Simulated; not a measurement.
# r2SCAN/cc-pVDZ run of C4H4O (SMILES C#COC=C)

What is the energy change on altering one bond length of C4H4O at r2SCAN/cc-pVDZ? 

The results are computed with an electronic-structure code.

49 further runs of the same task are left out: 49 set aside as unsound or not needed. Runs told in other sessions of the task aren't counted.

## 1. The molecule

C4H4O: 9 atoms, total charge 0, spin state singlet. As SMILES, `C#COC=C`. The coordinates come from a PBE0-D4/def2-TZVP relaxation. This is one conformer, not always the lowest.

Bond lengths: C1–C2 1.198 Å, C2–O3 1.295 Å, O3–C4 1.384 Å, C4–C5 1.319 Å, C1–H6 1.063 Å, C4–H7 1.081 Å, C5–H8 1.081 Å, C5–H9 1.083 Å. Angles: C1–C2–O3 177.5°, C2–O3–C4 118.3°, O3–C4–C5 125.6°, C2–C1–H6 179.3°, O3–C4–H7 109.0°, C5–C4–H7 125.4°, C4–C5–H8 119.0°, C4–C5–H9 121.9°, H8–C5–H9 119.1°.

## 2. A single-point energy at r2SCAN/cc-pVDZ

molecule.yaml

```yaml
crystal:
  periodic: [false, false, false]
  atoms:
    - {symbol: C, position_ang: [0.660200, 1.980200, 0.871800]}
    - {symbol: C, position_ang: [0.897000, 0.967400, 0.277900]}
    - {symbol: O, position_ang: [1.206000, -0.111200, -0.369100]}
    - {symbol: C, position_ang: [0.210700, -1.043500, -0.602500]}
    - {symbol: C, position_ang: [-1.047000, -0.935700, -0.221200]}
    - {symbol: H, position_ang: [0.461600, 2.882200, 1.397400]}
    - {symbol: H, position_ang: [0.630300, -1.876400, -1.148800]}
    - {symbol: H, position_ang: [-1.736800, -1.731900, -0.461900]}
    - {symbol: H, position_ang: [-1.407900, -0.073700, 0.325400]}
basis:
  gaussian: {orbitals: cc-pVDZ}
total_charge: 0
hamiltonian: {xc: r2scan}
accuracy: high
output: {orbitals: {seedname: orbitals}}
```

Command:

```sh
$ dft run molecule.yaml --threads 1 --pin off --max-ram 2610MiB --events-out events.jsonl --progress --plain --runs-dir runs
```

The program printed:

```text
Warning: RAYON_NUM_THREADS=1 ignored (pool sized by the plan → 1); use --threads N
Functional definition: r2SCAN
  name "r2SCAN"
  parameter k0 = 0.174
  parameter k1 = 0.065
  parameter a1 = 4.9479
  exchange = r2scan_x(k0 = k0, k1 = k1, a1 = a1)
  correlation = r2scan_c
2045 factors; integrals over basis functions are off by at most 3.0e-9 eV
mean field evaluation 1: about -6246.2233 eV, gradient 5.3e1 eV
mean field evaluation 2: about -6240.4311 eV, gradient 6.9e1 eV
mean field evaluation 4: about -6253.3079 eV, gradient 3.4e0 eV
mean field evaluation 8: about -6253.3342 eV, gradient 6.9e-1 eV
mean field evaluation 16: about -6253.3352 eV, gradient 7.7e-5 eV
mean field -6253.33520543 eV, -229.8058301368 hartree, gradient 3.9e-8 eV, S^2 0.000000; 0 other end points of the search recorded, 0 dependent functions left out
reference -6253.33520609 eV, -229.8058301611 hartree; 18, 18 occupied and 72, 72 virtual orbitals, 2045 factors
Total energy: -6253.33520609 eV, -229.8058301611 hartree
```

It took 11 s on 1 thread of Arm Neoverse V2, shared host; peak memory 0.28 GiB.

## 3. The distorted shape at the same level

run.yaml

```yaml
crystal:
  periodic: [false, false, false]
  atoms:
    - symbol: C
      position_ang: [0.763677, 2.099638, 0.907907]
    - symbol: C
      position_ang: [1.000477, 1.086838, 0.314007]
    - symbol: O
      position_ang: [1.309477, 0.008238, -0.332993]
    - symbol: C
      position_ang: [0.314177, -0.924062, -0.566393]
    - symbol: C
      position_ang: [-0.943523, -0.816262, -0.185093]
    - symbol: H
      position_ang: [0.565077, 3.001638, 1.433507]
    - symbol: H
      position_ang: [0.733777, -1.756962, -1.112693]
    - symbol: H
      position_ang: [-1.736800, -1.731900, -0.461900]
    - symbol: H
      position_ang: [-1.304423, 0.045738, 0.361507]
basis:
  gaussian: {orbitals: cc-pVDZ}
hamiltonian: {xc: r2scan}
accuracy: high
output: {orbitals: {seedname: orbitals}}
```

Command:

```sh
$ dft run run.yaml --threads 1 --pin off --max-ram 2610MiB --events-out events.jsonl --progress --plain --runs-dir runs
```

The program printed (excerpt; [...] marks lines left out):

```text
Warning: RAYON_NUM_THREADS=1 ignored (pool sized by the plan → 1); use --threads N
[... 7 set-up lines as earlier in the session ...]
2047 factors; integrals over basis functions are off by at most 3.2e-9 eV
mean field evaluation 1: about -6246.1537 eV, gradient 5.2e1 eV
mean field evaluation 2: about -6241.1555 eV, gradient 6.6e1 eV
mean field evaluation 4: about -6252.9950 eV, gradient 3.2e0 eV
mean field evaluation 8: about -6253.0204 eV, gradient 7.6e-1 eV
mean field evaluation 16: about -6253.0218 eV, gradient 9.8e-5 eV
mean field -6253.02178573 eV, -229.7943121752 hartree, gradient 1.9e-8 eV, S^2 0.000000; 0 other end points of the search recorded, 0 dependent functions left out
reference -6253.02178640 eV, -229.7943122000 hartree; 18, 18 occupied and 72, 72 virtual orbitals, 2047 factors
Total energy: -6253.02178640 eV, -229.7943122000 hartree
```

Wall time 11 s (1 thread of Arm Neoverse V2, shared host); peak memory 0.28 GiB.

## 4. Summary of results

At r2SCAN/cc-pVDZ:

| quantity | value |
| --- | --- |
| first shape: total energy | -229.80583 Eh |
| first shape: HOMO energy | -5.95 eV |
| first shape: LUMO energy | -0.58 eV |
| first shape: HOMO–LUMO gap | 5.38 eV |
| distorted shape: total energy | -229.79431 Eh |
| distorted shape: HOMO energy | -5.97 eV |
| distorted shape: LUMO energy | -0.57 eV |
| distorted shape: HOMO–LUMO gap | 5.39 eV |
| energy change with the C5–H8 bond stretched from 1.081 to 1.243 Å | 0.313 eV |

With the C5–H8 bond stretched from 1.081 to 1.243 Å the energy rises by 0.31 eV (7.2 kcal/mol). The first shape isn't relaxed at this level, so the change isn't measured from a minimum.
